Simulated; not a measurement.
## Cost against result

Saddle point of C2H4NS, doublet (C₂H₃N (CC#N) + HS → C₂H₂N ([CH2][C][N]) + H₂S; bonds formed: H1–S5; bonds broken: H1–C2), PBE0-D4/def2-TZVP structure:

```csv
atom,x (Å),y (Å),z (Å)
H1,0.7354,0.0268,0.5045
C2,-0.3796,0.8289,-0.0142
C3,-1.1593,-0.0523,-0.7827
N4,-1.7709,-0.8109,-1.4054
S5,1.8468,-0.8313,0.9972
H6,-0.8023,1.1481,0.9334
H7,0.1955,1.5687,-0.5614
H8,1.3345,-1.8780,0.3285
```

Barriers are electronic and count from the start structure reached by relaxing down the imaginary mode. Spin–orbit coupling is left out.

Basis: as named in each row; cores frozen in the correlated methods; orbitals are unrestricted. B3LYP uses VWN-RPA correlation. Extrapolation: Hartree–Fock as exp(−7.88 √X), correlation as X^−2.97.

Times are rough, for one single point on 4 threads of a shared host (Arm Neoverse V1).

The estimate by CCSD(T) at an estimated basis limit (MP2 extrapolated from triple and quadruple zeta, plus CCSD(T) − MP2 in triple zeta) is 0.904 eV.

```
      method       basis  time (s)  barrier (eV)  method less estimate
          HF      STO-3G   under 1         1.442                 0.538
       SPW92    def2-SVP   under 1         0.233                -0.672
    B3LYP-D4       6-31G   under 1         0.919                 0.015
      PBE-D4      STO-3G         1         0.310                -0.594
      PBE-D4    def2-SVP         1         0.460                -0.445
     PBE0-D4    def2-SVP         1         0.698                -0.206
       SPW92  def2-TZVPP         2         0.170                -0.735
     BLYP-D4  def2-TZVPP         3         0.492                -0.413
      PBE-D4  def2-TZVPP         3         0.410                -0.495
    B3LYP-D4  def2-TZVPP         4         0.670                -0.235
     PBE0-D4  def2-TZVPP         4         0.639                -0.266
    BHLYP-D4  def2-TZVPP         4         0.926                 0.021
     wB97M-V    def2-SVP         6         0.906                 0.002
CAM-B3LYP-D4  def2-TZVPP         6         0.815                -0.090
     CCSD(T)    def2-SVP         6         1.089                 0.185
    PBE-QIDH  def2-TZVPP         6         0.876                -0.029
   r2SCAN-D4  def2-TZVPP         6         0.512                -0.392
  r2SCAN0-D4  def2-TZVPP         6         0.690                -0.214
      B2PLYP  def2-TZVPP         7         0.824                -0.080
  RPA on PBE  def2-TZVPP         9         0.999                 0.095
      B97M-V  def2-TZVPP        10         0.636                -0.269
     wB97X-V  def2-TZVPP        10         0.851                -0.053
     wB97M-V  def2-TZVPP        11         0.856                -0.048
         MP2  def2-QZVPP        30         1.232                 0.328
     CCSD(T)  def2-TZVPP       160         0.934                 0.030
```

All methods are single points on the PBE0-D4 structures.

T1 diagnostic: at most 0.029. ⟨S²⟩ of the unrestricted Hartree–Fock references: 0.76 to 0.93 (a pure state has 0.75). The unrestricted reference is spin-contaminated, which hurts MP2 most.

Labels in which every atom is bracketed show which atoms are joined, not bond orders.
